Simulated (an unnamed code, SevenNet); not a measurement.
fcc La (high-temperature phase): lattice parameter a by level of theory

No measured value is used here.

| level (code) | value (Å) |
|---|---|
| SevenNet-l3i5 | 5.288 |
| LDA (unnamed code) | 5.038 |
| PBE (unnamed code) | 5.290 |
| PBE-D4 (unnamed code) | (withheld) |
| r²SCAN (unnamed code) | 5.293 |

Complete the blanks.


- PBE-D4 (unnamed code), value (Å): 5.196

SevenNet-l3i5, LDA, PBE, PBE-D4, r²SCAN: the relaxation could not lower the start's symmetry, so the cell can be a saddle point above a distorted one. The unnamed code's density-functional and Hartree–Fock values are scalar-relativistic unless marked +SOC, with PAW data made under PBE.

Machine-learned potentials (SevenNet-l3i5) are trained on DFT data: a solid inside that data is no test of them.
